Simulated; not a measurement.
in.yaml

```yaml
crystal:
  periodic: [false, false, false]
  atoms:
    - {symbol: C, position_ang: [-0.010612, -0.238780, 2.227223]}
    - {symbol: Ge, position_ang: [-0.011445, 0.070864, 0.399664]}
    - {symbol: Si, position_ang: [0.036519, -0.129317, -1.920227]}
    - {symbol: H, position_ang: [-0.066258, 1.341658, -1.836975]}
basis:
  gaussian: {orbitals: 6-31G}
magnetization: {spin_polarized: true, initial_magnetization: 1}
hamiltonian: {xc: hf}
output: {orbitals: {seedname: orbitals}}
```

```sh
$ dft run in.yaml --threads 1 --pin off --events-out ev --progress --plain --max-ram 2393MiB
```

(1) Roughly how long does this take on 1 thread of Arm Neoverse N1, shared host, and how much host memory?

```
549 factors; integrals over basis functions are off by at most 2.6e-4 eV
mean field evaluation 1: about -65362.7279 eV, gradient 1.1e1 eV
mean field evaluation 2: about -65362.7931 eV, gradient 1.1e1 eV
mean field evaluation 4: about -65364.2005 eV, gradient 2.5e0 eV
mean field evaluation 8: about -65364.5882 eV, gradient 6.7e-1 eV
mean field evaluation 16: about -65364.7530 eV, gradient 2.9e-1 eV
mean field evaluation 32: about -65365.4932 eV, gradient 7.4e-4 eV
mean field evaluation 64: about -65365.3740 eV, gradient 4.8e-1 eV
mean field evaluation 96: about -65365.4899 eV, gradient 7.1e-2 eV
mean field evaluation 128: about -65365.4592 eV, gradient 3.3e-1 eV
mean field evaluation 160: about -65365.4352 eV, gradient 5.7e-1 eV
mean field evaluation 192: about -65364.6313 eV, gradient 9.1e-1 eV
mean field evaluation 224: about -65360.9254 eV, gradient 6.5e0 eV
mean field evaluation 256: about -65363.7383 eV, gradient 4.2e-1 eV
mean field evaluation 288: about -65363.9151 eV, gradient 2.1e0 eV
mean field evaluation 320: about -65353.5964 eV, gradient 2.3e1 eV
mean field evaluation 352: about -65359.3823 eV, gradient 8.0e0 eV
mean field -65365.49324371 eV, -2402.1375703838 hartree, gradient 8.2e-6 eV, S^2 2.290603; 5 other end points of the search recorded, 0 dependent functions left out
reference -65365.49324371 eV, -2402.1375703838 hartree; 27, 26 occupied and 26, 27 virtual orbitals, 549 factors
Total energy: -65365.49324371 eV, -2402.1375703838 hartree
```

Results:

(1) 10 s wall and 0.13 GiB.
